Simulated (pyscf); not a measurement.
Optimised with ωB97X-D3(BJ)/def2-SVP in PySCF.

For the elementary gas-phase step HO–SiH₂–O–Ga(OH)–OH (SMILES O[SiH2][O][Ga]([OH])[OH]) + H₂ (SMILES [H][H]) -> HO–SiH₃ (SMILES O[SiH3]) + HO–Ga(OH)–OH (SMILES [OH][Ga]([OH])[OH]) (singlet surface; Ga–O, H–H, O–Si broken, H–O, Ga–O, H–Si formed), what barrier and reaction energy does ωB97M-D3(BJ)/def2-TZVP give, measured from the separated reactants?

ΔE‡ = 34.8 kcal/mol, ΔE = +25.3 kcal/mol. Zero-point energy shifts the barrier by +2.8 kcal/mol. It is a multi-bond step, with an imaginary mode of 1557i cm⁻¹. On the reactant side the descent ends in a weak complex of H₂ with the ring-closed HO–SiH₂–O–Ga(OH)–OH, 2.6 kcal/mol under the separated species and 37.9 kcal/mol under the saddle at ωB97X-D3(BJ)/def2-TZVP. On the product side the descent ends in an adduct with a Ga–O, O–Si contact, 19.7 kcal/mol under the separated species and 25.9 kcal/mol under the saddle at ωB97X-D3(BJ)/def2-TZVP. The Ga–O bond counted as formed is already present as a longer contact within the free HO–SiH₂–O–Ga(OH)–OH molecule. What is counted as broken (Ga–O, O–Si) persists as a longer contact in the product adduct; parting that adduct is a step of its own. At the saddle there is also a short H–Si contact that neither side keeps. HO–SiH₂–O–Ga(OH)–OH is closed into a four-membered ring by a dative Ga–O contact from the OH on Si, which also brings Ga and Si close without a bond between them. This is the saddle that the search found; another between the same sides may lie lower. Elements up to Kr have no core potential and no relativistic terms here.
